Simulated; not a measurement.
The structure below was handed to an optimiser as a first guess. Dimethyl ether (intended: SMILES COC), bond C1-H6 stretched by 0.9 A.

```xyz
9

C      1.0927     0.0310    -0.0204
O     -0.1116     0.2310    -0.7137
C     -1.2439    -0.0510     0.0658
H      1.1993    -1.0133     0.3006
H      1.1551     0.6776     0.8645
H      2.5613     0.4907    -1.2790
H     -1.2510    -1.0974     0.3966
H     -2.1121     0.1345    -0.5652
H     -1.2900     0.5971     0.9506
```
Charge 0, spin multiplicity 1.

**Question.** Describe the outcome of relaxing it with PBE/def2-TZVP, restricted as run.

**Answer.** After 10 energy evaluations the energy has fallen by 76.3 kcal/mol and the intended bonds are there. Against the start: Newly counted as bonds: C1–H6 (1.99 → 1.10 Å). The end point (C2v): minimum.

Final geometry:
```xyz
9

C      1.1637     0.0681    -0.1222
O     -0.0647     0.2621    -0.7981
C     -1.1710    -0.0385     0.0320
H      1.2876    -0.9828     0.2058
H      1.2467     0.7210     0.7690
H      1.9677     0.3200    -0.8258
H     -1.1547    -1.0942     0.3676
H     -2.0800     0.1347    -0.5585
H     -1.1955     0.6098     0.9301
```

Bonds are judged by distance (1.2 times the sum of covalent radii, 1.32 for bridging hydrogen, 1.5 where pieces are held stiffly; atoms across a flat four-ring of two O, N, S or halogen bridges, and doubly bridged s-block atoms, are not joined).
